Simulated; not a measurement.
PdS (P4₂/m, No. 84) was calculated with r²SCAN (plane waves, PAW).

Run with plane-wave cutoff 560 eV, 10×10×8 k mesh (along the axes of the cell as run), Fermi–Dirac smearing 0.05 eV, scalar-relativistic PAW data made under PBE.

Shape and atoms are relaxed at each volume.

Pressure at four volumes; x = ln(V/17.382 Å³). One pressure is withheld.

```csv
V (Å³/atom),x,P (GPa)
16.687,-0.0408,?
17.035,-0.0202,2.65
17.382,0.0000,0.01
18.078,0.0393,-4.39
```

### Question
Pass a parabola P(x) through the three rows shown, estimate the bulk modulus and its pressure derivative near zero pressure, and predict the withheld pressure.

### Answer
Slopes between the rows: (0.01 − (2.65))/(0.0000 − (-0.0202)) = -130.69 and (-4.39 − (0.01))/(0.0393 − (0.0000)) = -111.96 GPa. Their difference over the span 0.0595 is c = 18.73/0.0595 = 314.8 GPa, so P(x) = 2.65 + (-130.69)(x − (-0.0202)) + 314.8 (x − (-0.0202))(x − (0.0000)). At the middle row B = −dP/dx = −[-130.69 + 314.8 × 0.0202] = 124.3 GPa, and B′ = dB/dP = 2c/B = 5.1. At x = -0.0408 the parabola gives 5.61 GPa; the run gives 5.64 GPa. The Birch–Murnaghan fit to the energies at all volumes has B0 = 124 GPa and B′ = 5.2.

Note: the bulk modulus comes from volumes at which shape and atoms were relaxed.

The program is a first-principles code.
